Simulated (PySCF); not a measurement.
**One shape, several levels: singlet [C3H3]+**

Aim: a comparison of 6 runs (HF/3-21G, B3LYP/6-31G*, B3LYP/def2-SVPD, M06-2X/def2-SVPD, M06-L/def2-SVPD, r2SCAN/def2-SVPD) of singlet [C3H3]+. 

The calculation is run with PySCF 2.14.0.

1 further run of the same task is left out (set aside as unsound or not needed).

## (1) The structure to begin with

[C3H3]+: 6 atoms, total charge +1, spin state singlet. As SMILES of the parent species, `[CH]=C=C`. The shape is that of a GFN2-xTB optimisation. That shape belongs to the parent species and isn't relaxed for this state.

Bond lengths: C1–C2 1.219 Å, C2–C3 1.352 Å, C1–H4 1.049 Å, C3–H5 1.075 Å, C3–H6 1.075 Å. Angles: C1–C2–C3 180.0°, C2–C1–H4 179.8°, C2–C3–H5 120.7°, C2–C3–H6 120.7°, H5–C3–H6 118.7°.

## (2) A single-point energy at HF/3-21G (run 1)

Contents of calc.py:

```python
from pyscf import gto, scf

molecule = gto.Mole()
molecule.atom = '''
C   -1.292660  -0.369350  -0.657880
C   -0.239960  -0.068180  -0.121770
C    0.927500   0.266680   0.472090
H   -2.197040  -0.631850  -1.119050
H    1.851370   0.231880  -0.076190
H    0.950790   0.570810   1.502800
'''
molecule.spin = 0
molecule.verbose = 3
molecule.max_memory = 1860
molecule.charge = 1
molecule.basis = '3-21g'
molecule.build()

mf = scf.RHF(molecule)
mf.conv_tol = 1e-10
mf.kernel()
if not mf.converged:
    mf = mf.newton().run(mf.mo_coeff, mf.mo_occ)

etot = mf.e_tot
print(f'total energy: {etot:.8f} hartree')
```

The run is started by

```
OMP_NUM_THREADS=1 python calc.py
```

Standard output:

```text
converged SCF energy = -114.308928489111
total energy: -114.30892849 hartree
```

It took 0.91 s on 1 thread of Arm Neoverse V1, shared host; peak memory 0.1 GiB.

## (3) A single-point energy at B3LYP/6-31G(d) (spherical functions) (run 2)

Contents of input.py:

```python
from pyscf import gto, dft

mol = gto.Mole()
mol.atom = [
    ('C', (-1.292660, -0.369350, -0.657880)),
    ('C', (-0.239960, -0.068180, -0.121770)),
    ('C', (0.927500, 0.266680, 0.472090)),
    ('H', (-2.197040, -0.631850, -1.119050)),
    ('H', (1.851370, 0.231880, -0.076190)),
    ('H', (0.950790, 0.570810, 1.502800)),
]
mol.basis = '6-31g*'
mol.max_memory = 1860
mol.charge = 1
mol.verbose = 3
mol.build()

mf = dft.RKS(mol, xc='b3lyp')
mf.conv_tol = 1e-10
mf.grids.level = 5
mf.kernel()
if not mf.converged:
    mf = mf.newton().run(mf.mo_coeff, mf.mo_occ)

e_tot = mf.e_tot
print('E = %.10f Eh' % e_tot)
```

The run is started by

```
OMP_NUM_THREADS=1 python input.py
```

Standard output:

```text
converged SCF energy = -115.687361721043
E = -115.6873617210 Eh
```

Run time: 7.2 s. Hardware: 1 thread of Arm Neoverse V1, shared host; peak memory 0.27 GiB.

## (4) The energy at B3LYP/def2-SVPD (run 3)

Contents of run.py:

```python
from pyscf import gto, dft

mol = gto.Mole()
mol.atom = '''
C     -2.442773    -0.697970    -1.243213
C     -0.453459    -0.128842    -0.230112
C      1.752721     0.503952     0.892121
H     -4.151804    -1.194023    -2.114698
H      3.498582     0.438190    -0.143978
H      1.796733     1.078675     2.839880
'''
mol.spin = 0
mol.unit = 'bohr'
mol.basis = 'def2-svpd'
mol.verbose = 3
mol.charge = 1
mol.max_memory = 1860
mol.build()

ks = dft.RKS(mol)
ks.xc = 'b3lyp'
ks.grids.level = 5
ks.conv_tol = 1e-10
ks.kernel()
if not ks.converged:
    ks = ks.newton().run(ks.mo_coeff, ks.mo_occ)

e_tot = ks.e_tot
print(f'total energy: {e_tot:.8f} hartree')
```

The run is started by

```
OMP_NUM_THREADS=1 python run.py
```

Standard output:

```text
converged SCF energy = -115.60328047404
total energy: -115.60328047 hartree
```

Wall time 11 s (1 thread of Arm Neoverse V1, shared host); peak memory 0.4 GiB.

Runs 4 to 5 aren't shown in full; the table further down has their settings and results.

## (5) The energy at r2SCAN/def2-SVPD (run 6)

Contents of input.py:

```python
from pyscf import gto, dft

mol = gto.M(
    atom=[
    ('C', (-1.292660, -0.369350, -0.657880)),
    ('C', (-0.239960, -0.068180, -0.121770)),
    ('C', (0.927500, 0.266680, 0.472090)),
    ('H', (-2.197040, -0.631850, -1.119050)),
    ('H', (1.851370, 0.231880, -0.076190)),
    ('H', (0.950790, 0.570810, 1.502800)),
],
    basis='def2-svpd',
    max_memory=1860,
    verbose=4,
    spin=0,
    charge=1,
)

calc0 = dft.RKS(mol)
calc0.xc = 'r2scan'
calc0.grids.level = 5
calc0.conv_tol = 1e-10
calc0.kernel()
if not calc0.converged:
    calc0 = calc0.newton().run(calc0.mo_coeff, calc0.mo_occ)

e_tot = calc0.e_tot
print(f'total energy: {e_tot:.8f} hartree')
```

The run is started by

```
OMP_NUM_THREADS=1 python input.py
```

Standard output:

```text
PySCF version 2.14.0

[... 77 lines left out ...]
converged SCF energy = -115.51897045299
total energy: -115.51897045 hartree
```

Wall time 23 s (1 thread of Arm Neoverse V1, shared host); peak memory 0.45 GiB.

## (6) Overview of the runs

```tsv
run	level	integration grid	energy (Eh)	HOMO energy (eV)	LUMO energy (eV)	HOMO–LUMO gap (eV)	wall time
1	HF/3-21G	–	-114.308928	-18.35	-6.91	11.44	0.91 s
2	B3LYP/6-31G* (spherical functions)	5	-115.687362	-15.15	-11.19	3.96	7.2 s
3	B3LYP/def2-SVPD	5	-115.603280	-15.31	-11.37	3.95	11 s
4	M06-2X/def2-SVPD	5	-115.534940	-16.78	-10.15	6.63	26 s
5	M06-L/def2-SVPD	5	-115.580171	-14.45	-11.98	2.47	23 s
6	r2SCAN/def2-SVPD	5	-115.518970	-14.52	-12.00	2.52	23 s
```

## (7) What came out

| quantity | value |
| --- | --- |
| run 6: total energy | -115.51897 Eh |
| run 6: HOMO energy | -14.52 eV |
| run 6: LUMO energy | -12.00 eV |
| run 6: HOMO–LUMO gap | 2.52 eV |

In words: The HOMO–LUMO gap runs from 2.47 eV (M06-L/def2-SVPD) to 11.44 eV (HF/3-21G). The two ends differ in method and basis. Totals of different functionals can't be ranked against each other. All runs together took 91 s, the longest 26 s.
